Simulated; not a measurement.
PbCl2 (Pnma, No. 62) was calculated with r²SCAN (plane waves, PAW).

Settings: plane-wave cutoff 560 eV, 8×6×4 k mesh (along the axes of the cell as run), Fermi–Dirac smearing 0.01 eV, scalar-relativistic PAW data made under PBE.

Shape and atoms are relaxed at each volume.

Pressure at four volumes; x = ln(V/26.700 Å³). One pressure is withheld.

| V (Å³/atom) | x | P (GPa) |
|---|---|---|
| 25.632 | -0.0408 | ? |
| 26.166 | -0.0202 | 0.590 |
| 26.700 | 0.0000 | 0.015 |
| 27.769 | 0.0393 | -0.845 |

Q: Pass a parabola P(x) through the three rows shown, estimate the bulk modulus and its pressure derivative near zero pressure, and predict the withheld pressure.

A: Slopes between the rows: (0.015 − (0.590))/(0.0000 − (-0.0202)) = -28.47 and (-0.845 − (0.015))/(0.0393 − (0.0000)) = -21.88 GPa. Their difference over the span 0.0595 is c = 6.59/0.0595 = 110.8 GPa, so P(x) = 0.590 + (-28.47)(x − (-0.0202)) + 110.8 (x − (-0.0202))(x − (0.0000)). At the middle row B = −dP/dx = −[-28.47 + 110.8 × 0.0202] = 26.2 GPa, and B′ = dB/dP = 2c/B = 8.5. At x = -0.0408 the parabola gives 1.270 GPa; the run gives 1.278 GPa. The Birch–Murnaghan fit to the energies at all volumes has B0 = 26.0 GPa and B′ = 8.7.

Spin–orbit coupling is not included; it can shift volumes and moduli of such heavy elements.
